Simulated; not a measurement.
H$_{4}$MgN$_{2}$, SMILES `[NH2][Mg][NH2]`. The species carries charge 0 and has multiplicity 1.

```csv
atom,x (Å),y (Å),z (Å)
N1,0.515,0.274,-1.794
Mg2,0.000,0.000,0.000
N3,-0.515,-0.274,1.794
H4,1.124,-0.316,-2.339
H5,0.232,1.038,-2.388
H6,-0.035,0.067,2.613
H7,-1.321,-0.789,2.114
```

Question: List the harmonic frequencies (cm⁻¹, unscaled) at PBE0-D4/def2-TZVP. (Estimate.)

Answer: the program gave: 139, 140, 167, 295, 295, 531, 531, 555, 816, 1558, 1561, 3584, 3585, 3665, 3665.

Question: Is this a minimum?

Answer: Yes, all 15 modes are real.

Question: Give the ideal-gas thermochemistry at 298.15 K and 1 bar (rigid rotor, harmonic oscillator; point group D2d, symmetry number 4).

Answer: Zero-point energy 126.1 kJ/mol; H(298) − E = 145.1 kJ/mol; entropy 294.3 J/(mol·K), of which translation 159.1, rotation 81.3, vibration 54.0; G(298) − E = 57.4 kJ/mol.

Question: And at 400, 500, 600, 800 and 1000 K?

Answer: 
```csv
T (K),H − E (kJ/mol),S (J/mol/K),G − E (kJ/mol)
400,154.7,321.7,26.0
500,164.7,344.1,-7.4
600,175.3,363.4,-42.8
800,197.6,395.5,-118.8
1000,221.4,422.0,-200.6
```

Wall-clock times of runs on this molecule (7 atoms): PBE0-D4/def2-TZVP relaxation, 8 s; PBE0-D4/def2-TZVP vibrational analysis, 43 s. They ran on 2 threads (processor not recorded). The program was a development build.
